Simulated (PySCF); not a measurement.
Electric field gradients and quadrupole coupling constants

Species: C3H4NS (charge -1).
Structure used (PBE0-D3(BJ)/def2-SVP), in Å, numbered top down from 1:
```
atom  x, y, z in Å
C1     1.6712    0.2096    0.3753
N2     0.5083    0.4651   -0.0618
C3    -0.4598   -0.6024   -0.0964
C4    -1.6608   -0.1763   -0.5848
S5    -0.0829   -2.2052    0.4309
H6     1.9368   -0.8100    0.7235
H7     2.4186    1.0212    0.4047
H8    -1.7747    0.8690   -0.8883
H9    -2.5045   -0.8644   -0.6755
```

Field gradients from the PBE0/pcSseg-1 density (PySCF, non-relativistic), principal values in atomic units, ordered |Vxx| ≤ |Vyy| ≤ |Vzz|:

```tsv
atom	Vxx	Vyy	Vzz
N2	0.2692	0.8600	-1.1292
S5	-0.8248	-1.5645	2.3894
```

**Question.** Find the asymmetry η = (Vxx − Vyy)/Vzz and the couplings χ = eQV/h (234.96 MHz × Q in barn × V in au), with Q(14N) = 0.02044 b, Q(33S) = −0.0678 b.

**Answer.** 
```
atom         environment  nucleus     η  χzz (MHz)  χxx (MHz)  χyy (MHz)
  N2      imine nitrogen      14N  0.52      -5.42       1.29       4.13
  S5  sulfur bonded to C      33S  0.31     -38.06      13.14      24.92
```

**Question.** What is Vzz at N2 in SI units (1 au = 9.71736 × 10²¹ V/m²)?

**Answer.** -1.1292 au = -10.973 × 10²¹ V/m².

Were the hydrogens deuterons (Q(2H) = 0.00286 b), χzz would run from 176 kHz (H6) to 215 kHz (H9).

One conformer (not necessarily the lowest) at the PBE0-D3(BJ)/def2-SVP geometry, without solvent, vibrations or thermal averaging. The pcSseg-1 basis has no diffuse functions, a weakness for an anion. With so small a basis the couplings can be 20 % off.

Time and hardware: the PBE0/pcSseg-1 NMR shielding run behind this (9 atoms in its input) took 14 s (wall time) on one thread (processor not recorded).
